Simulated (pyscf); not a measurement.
## Four-centre exchange: H₃C–Al(OH)–O–Al(OH)–OH (SMILES [CH3][Al]([OH])[O][Al]([OH])[OH]) + SiH₄ (SMILES [SiH4]) → H₃C–Al(OH)–O–Al(OH)–O–SiH₃ (SMILES [CH3][Al]([OH])[O][Al]([OH])[O][SiH3]) + H₂ (SMILES [H][H])

Gas phase, singlet surface, charge 0. Bonds broken: O6–H12, Si14–H15. Bonds formed: O6–Si14, H12–H15. PySCF, gas phase, ωB97X-D3(BJ)/def2-SVP geometries.

Transition state (Å):

```xyz
18

C     -0.7151     0.7814     2.4858
Al    -1.5808     0.0655     0.8934
O     -3.0176    -0.8532     1.0742
O     -1.3139     0.8897    -0.6255
Al     0.1642     0.9652    -1.3951
O      1.3280    -0.1992    -0.7617
O      0.7713     1.9250    -2.6400
H     -0.6554     0.0196     3.2812
H     -1.2821     1.6350     2.8956
H      0.3123     1.1385     2.2938
H     -3.6139    -1.0764     0.3574
H      2.3978    -0.6145    -0.7190
H      0.3142     2.6282    -3.1048
Si     1.2062    -1.5746     0.3676
H      2.8819    -1.4669    -0.1560
H     -0.3315    -1.3236     0.5073
H      1.5832    -1.4016     1.7897
H      1.0907    -2.9547    -0.1659
```

One imaginary mode, 1434i cm⁻¹; descent along it reached the two sides named, in the forms told below.

```csv
bond,change,reactant side (Å),saddle,product side
O6–H12,breaks,0.960,1.148,2.557
Si14–H15,breaks,1.484,1.759,3.6
O6–Si14,forms,2.9,1.784,1.645
H12–H15,forms,3.0,1.130,0.761
```

Electronic energies relative to the separated reactants (kcal/mol):

| level | barrier | reaction energy | reverse barrier |
|---|---|---|---|
| ωB97X-D3(BJ)/def2-TZVP | 24.2 | -21.6 | 45.8 |
| PBE/def2-TZVP | 25.0 | -17.7 | 42.6 |
| r²SCAN/def2-TZVP | 23.7 | -21.2 | 44.9 |
| B3LYP-D3(BJ)/def2-TZVP | 27.5 | -21.3 | 48.8 |
| PBE0-D3(BJ)/def2-TZVP | 23.9 | -19.1 | 43.0 |
| M06-2X/def2-TZVP | 27.4 | -23.2 | 50.6 |
| ωB97M-D3(BJ)/def2-TZVP | 27.8 | -20.2 | 48.0 |
| HF/def2-TZVP | 51.7 | -20.8 | 72.6 |

With ωB97M-D3(BJ)/def2-TZVP energies and thermal terms (ideal gas, 1 atm, RRHO with modes under 100 cm⁻¹ raised to 100, one conformer, R ln 2 for chiral ones without a mode under 150 cm⁻¹), in kcal/mol:

```csv
T (K),ΔH‡,ΔG‡,ΔH,ΔG
298,26.4,38.3,-22.2,-20.5
600,26.4,50.4,-21.2,-19.2
900,26.9,62.3,-20.5,-18.4
1200,27.7,74.0,-19.9,-17.8
```

On the reactant side the descent ends in a complex (not fully relaxed), 7.1 kcal/mol under the separated species and 31.3 kcal/mol under the saddle at ωB97X-D3(BJ)/def2-TZVP. One saddle was located; it need not be the lowest between these sides.
